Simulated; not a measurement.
System: fcc Pd. Method: r²SCAN (PAW).

From the output:

```
Crystal: 1 atoms, lattice volume = 14.718 Å³
Basis set: ecut = 560 eV, 459 PW (Γ), exchange–correlation on 72×72×72 points (27 copies of the dense FFT grid, shifted against one another)
Bands: 13, of which v1, the nominal top of the filled ones, is band 9 counted from 1 (8 counted from 0)
Symmetry: 48 space group operations
Space group: Fm-3m (ITA 225), of the structure as read, at distance tolerance 2.5e-5 Å
k-points: 413 of 13824
Functional: x = r2scan, c = r2scan; τ floored in thin density (d = 2e-4 eV/Å³)
SCF iter   1: F=—  HF=-6985.741794 eV  |F-HF|=—  |Δ(HF+E_count)|=         —  Δρ=2.12e-2  dr2=4.67e-2  dr2_τ=1.01e-2
SCF iter   2: F=—  HF=-6985.747502 eV  |F-HF|=—  |Δ(HF+E_count)|=   5.71e-3  Δρ=9.41e-3  dr2=4.62e-3  dr2_τ=1.06e-3
  ...
SCF iter   8: F=—  HF=-6985.748802 eV  |F-HF|=—  |Δ(HF+E_count)|=   2.46e-6  Δρ=1.18e-5  dr2=1.80e-8  dr2_τ=6.27e-10
SCF iter   9: F=-6985.748802 eV  HF=-6985.748802 eV  |F-HF|=3.09e-11  |Δ(HF+E_count)|=   3.05e-9  Δρ=5.47e-7  dr2=4.26e-11  dr2_τ=2.34e-12
SCF 1 converged in 9 iterations: F = -6985.748802 eV  dr2 = 4.26e-11
SCF converged after 9 iterations
Free energy (F): -6985.748802 eV
Internal energy: -6985.731861 eV  (E = F + TS)
E sigma→0 (E₀):  -6985.740331 eV
Fermi energy:    19.660262 eV
--- Stress (GPa, compression-positive) ---
        2.687019       0.000000       0.000000
        0.000000       2.687019       0.000000
        0.000000       0.000000       2.687019
  P = ⅓ Tr σ = 2.6870 GPa (26.870 kbar)
```

**Question.** Write an input file that produces this run.

**Answer.** Several could match; the one computed here: 
Input:
```yaml
crystal:
  lattice:
    - [0.0, 1.9451, 1.9451]
    - [1.9451, 0.0, 1.9451]
    - [1.9451, 1.9451, 0.0]
  atoms:
    - { symbol: Pd, position: [0.0, 0.0, 0.0] }
basis:
  ecutwfc: 560
  ecutrho_ratio: 4
  xc_grid: 3
kpoints:
  mp_grid: { grid: [24, 24, 24] }
hamiltonian:
  xc: r2scan
  dispersion: none
  pseudopotentials: { kind: paw }
scf:
  occupations: { method: fermi_dirac, width: 0.05 }
  convergence: { dr2_threshold: 0.0000000001 }
output:
  forces: false
  stress: true
  eigenvalues: true
```

The PAW data were made under PBE.

Note: cell and atoms aren't relaxed at this level (pressure 2.7 GPa).

It cost very roughly 11 core-seconds of CPU time.
